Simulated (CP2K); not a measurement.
# GFN1-xTB run of SiNH4F (SMILES N[SiH2]F)

Aim: the energy change on altering one bond length of SiNH4F at GFN1-xTB, from 2 runs. 

Program for the calculation: CP2K 2026.2.

4 further runs of the same task are left out: 2 that didn't finish, 2 set aside as unsound or not needed.

**1. The structure to begin with**

SiNH4F: 7 atoms, total charge 0, spin state singlet. SMILES: `N[SiH2]F`. Geometry: relaxed at PBE0-D4/def2-TZVP. This is one conformer, not always the lowest.

Bond lengths: N1–Si2 1.696 Å, Si2–F3 1.605 Å, N1–H4 1.006 Å, N1–H5 1.006 Å, Si2–H6 1.479 Å, Si2–H7 1.479 Å. Angles: N1–Si2–F3 114.6°, N1–Si2–H6 108.3°, N1–Si2–H7 108.3°, F3–Si2–H6 105.8°, F3–Si2–H7 105.8°, Si2–N1–H4 122.0°, Si2–N1–H5 122.0°, H6–Si2–H7 114.0°, H4–N1–H5 111.8°.

**2. A single-point energy at GFN1-xTB**

mol.inp

```
&GLOBAL
  PROJECT mol
  RUN_TYPE ENERGY
  PRINT_LEVEL MEDIUM
&END GLOBAL
&FORCE_EVAL
  METHOD QS
  &DFT
    CHARGE 0
    MULTIPLICITY 1
    &QS
      METHOD XTB
      EPS_DEFAULT 1.0E-10
      &XTB
        GFN_TYPE 1
        CHECK_ATOMIC_CHARGES F
      &END XTB
    &END QS
    &POISSON
      PERIODIC NONE
      POISSON_SOLVER ANALYTIC
    &END POISSON
    &SCF
      SCF_GUESS ATOMIC
      EPS_SCF 1.0E-07
      MAX_SCF 100
      ADDED_MOS 8
      &DIAGONALIZATION
        ALGORITHM STANDARD
      &END DIAGONALIZATION
      &MIXING
        METHOD BROYDEN_MIXING
        ALPHA 0.4
        NBUFFER 8
      &END MIXING
      &SMEAR ON
        METHOD FERMI_DIRAC
        ELECTRONIC_TEMPERATURE [K] 300
      &END SMEAR
    &END SCF
    &PRINT
      &MOMENTS
        PERIODIC F
        REFERENCE COM
        MAX_MOMENT 1
      &END MOMENTS
      &MO ON
        ENERGIES T
        OCCUPATION_NUMBERS T
        NDIGITS 6
        &EACH
          QS_SCF 0
        &END EACH
        ADD_LAST NUMERIC
      &END MO
      &HIRSHFELD OFF
      &END HIRSHFELD
    &END PRINT
  &END DFT
  &SUBSYS
    &CELL
      ABC [angstrom] 11.5 10.3 11.2
      PERIODIC NONE
    &END CELL
    &COORD
      N     -0.761500     0.339000    -0.625200
      Si     0.531100    -0.115700     0.373400
      F      0.515100    -1.653900     0.829800
      H     -0.786600     0.105100    -1.603600
      H     -1.682200     0.513500    -0.258400
      H      0.455900     0.676200     1.620700
      H      1.789400     0.068000    -0.382300
    &END COORD
    &TOPOLOGY
      &CENTER_COORDINATES
      &END CENTER_COORDINATES
    &END TOPOLOGY
  &END SUBSYS
&END FORCE_EVAL
```

Run with:

```console
$ OMP_NUM_THREADS=1 cp2k.psmp -i mol.inp -o mol.out
```

Standard output:

```text
CP2K| version string:                                       CP2K version 2026.2
[...]
 GLOBAL| Method name                                                        CP2K
[...]
 GLOBAL| Run type                                                         ENERGY
[...]
                             - Atoms:                                          7
[...]
                             - Spherical basis functions:                     25
[...]
 Number of electrons:                                                         20
[...]
     1 NoMix/Diag. 0.40E+00    0.0     0.53717867       -12.4027774601 -1.24E+01
[...]
    77 Broy./Diag. 0.40E+00    0.0     0.00000004       -12.4844270377  1.06E-08
  *** SCF run converged in    77 steps ***
[...]
  Fermi energy:                                                -0.19458164505823
[...]
 TB_DIPOLE| Moment [Debye]         -0.96922792       1.33126357      -1.04967639
 TB_DIPOLE| Derivative [a.u.]       0.00000000       0.00000000       0.00000000
[...]
 ENERGY| Total FORCE_EVAL ( QS ) energy [hartree]            -12.484427037749704
[...]
```

Wall time 0.42 s (1 thread of Arm Neoverse V1, shared host).

**3. The distorted shape, same level**

gas.inp

```
&FORCE_EVAL
  METHOD QUICKSTEP
  &DFT
    CHARGE 0
    MULTIPLICITY 1
    ! Quickstep
    &QS
      METHOD XTB
      EPS_DEFAULT 1.0E-10
      &XTB
        GFN_TYPE 1
        CHECK_ATOMIC_CHARGES F
      &END
    &END
    ! isolated system
    &POISSON
      PERIODIC NONE
      POISSON_SOLVER ANALYTIC
    &END
    ! SCF settings
    &SCF
      SCF_GUESS ATOMIC
      EPS_SCF 1.0E-07
      MAX_SCF 100
      ADDED_MOS 8
      &DIAGONALIZATION
        ALGORITHM STANDARD
      &END
      &MIXING
        METHOD BROYDEN_MIXING
        ALPHA 0.4
        NBUFFER 8
      &END
      &SMEAR ON
        METHOD FERMI_DIRAC
        ELECTRONIC_TEMPERATURE [K] 300
      &END
    &END
    ! extra output
    &PRINT
      &MOMENTS
        PERIODIC F
        REFERENCE COM
        MAX_MOMENT 1
      &END
      &MO ON
        ENERGIES T
        OCCUPATION_NUMBERS T
        NDIGITS 6
        &EACH
          QS_SCF 0
        &END
        ADD_LAST NUMERIC
      &END
      &HIRSHFELD OFF
      &END
    &END
  &END
  &SUBSYS
    &CELL
      ABC [angstrom] 11.7 10.3 11.2
      PERIODIC NONE
    &END
    &COORD
      N     -0.485305     0.286653    -0.735234
      Si     0.807295    -0.168047     0.263366
      F      0.791295    -1.706247     0.719766
      H     -0.510405     0.052753    -1.713634
      H     -1.682200     0.513500    -0.258400
      H      0.732095     0.623853     1.510666
      H      2.065595     0.015653    -0.492334
    &END
    &TOPOLOGY
      &CENTER_COORDINATES
      &END
    &END
  &END
&END
&GLOBAL
  PROJECT gas
  RUN_TYPE ENERGY
  PRINT_LEVEL MEDIUM
&END
```

Run with:

```console
$ OMP_NUM_THREADS=1 cp2k.psmp -i gas.inp -o gas.out
```

Standard output:

```text
CP2K| version string:                                       CP2K version 2026.2
[...]
 GLOBAL| Method name                                                        CP2K
[...]
 GLOBAL| Run type                                                         ENERGY
[...]
                             - Atoms:                                          7
[...]
                             - Spherical basis functions:                     25
[...]
 Number of electrons:                                                         20
[...]
     1 NoMix/Diag. 0.40E+00    0.0     0.56168263       -12.3555634642 -1.24E+01
[...]
    67 Broy./Diag. 0.40E+00    0.0     0.00000005       -12.4461134069  4.38E-08
  *** SCF run converged in    67 steps ***
[...]
  Fermi energy:                                                -0.21002873300226
[...]
 TB_DIPOLE| Moment [Debye]         -1.06678051       1.36185703      -1.06636747
 TB_DIPOLE| Derivative [a.u.]       0.00000000       0.00000000       0.00000000
[...]
 ENERGY| Total FORCE_EVAL ( QS ) energy [hartree]            -12.446113406854693
[...]
```

Run time: 0.4 s. Hardware: 1 thread of Arm Neoverse V1, shared host.

**4. Summary of results**

At GFN1-xTB:

| quantity | value |
| --- | --- |
| first shape: total energy | -12.48443 Eh |
| first shape: dipole moment (from atomic charges alone) | 1.95 D |
| first shape: HOMO energy | -11.50 eV |
| first shape: LUMO energy | -4.40 eV |
| first shape: HOMO–LUMO gap | 7.10 eV |
| first shape: dispersion energy | -3.80 kJ/mol |
| distorted shape: total energy | -12.44611 Eh |
| distorted shape: dipole moment (from atomic charges alone) | 2.03 D |
| distorted shape: HOMO energy | -11.46 eV |
| distorted shape: LUMO energy | -4.82 eV |
| distorted shape: HOMO–LUMO gap | 6.64 eV |
| distorted shape: dispersion energy | -3.86 kJ/mol |
| energy change with the N1–H5 bond stretched from 1.006 to 1.308 Å | 1.043 eV |

With the N1–H5 bond stretched from 1.006 to 1.308 Å the energy rises by 1.04 eV (101 kJ/mol). The first shape isn't relaxed at this level, so the change isn't measured from a minimum. The dipole (first shape) comes from point charges on the atoms alone, without atomic dipoles, so it is partial. The dipole (distorted shape) comes from point charges on the atoms alone, without atomic dipoles, so it is partial.
